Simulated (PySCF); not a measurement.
Gas-phase reaction: 2 SiH₂Cl + HOCl ⇌ SiCl₃OH + 3 H + SiH

Energies from PySCF, thermal terms from the rigid-rotor harmonic-oscillator model, ideal gas at 1 bar. † marks an energy on the PBE0/def2-TZVP geometry and frequencies; other levels use their own. MP2 and CCSD(T) freeze the core. 6-31G* has spherical d functions here. Open shells (unrestricted): SiH₂Cl (multiplicity 2), H (multiplicity 2), SiH (multiplicity 2); the rest are closed-shell singlets. Spin-orbit splitting is ignored; it lowers the true energy and changes the entropy of SiH. B3LYP is the form with VWN-RPA correlation. SiH₂Cl, SiCl₃OH: computed as isolated molecules; such fragments, hydroxides, amides, oligomers or adducts are transient or little studied in the gas. MP2 isn't extrapolated to the basis-set limit. CCSD(T) isn't extrapolated to the basis-set limit. Warning, large T1 diagnostic: SiH (CCSD(T)/def2-TZVPP†).

MP2/def2-SVP† gives ΔH°(298 K) = 147 kJ.

What do CCSD(T)/def2-SVP†, B3LYP/6-31G*, CCSD(T)/def2-TZVPP† give?

CCSD(T)/def2-SVP†: 194 kJ; B3LYP/6-31G*: 266 kJ; CCSD(T)/def2-TZVPP†: 210 kJ. For scale, ΔH°(298 K) is 147 kJ at this level, 205 kJ at ωB97M-V/def2-TZVP†, and runs from 88 to 511 kJ over the 20 levels computed.
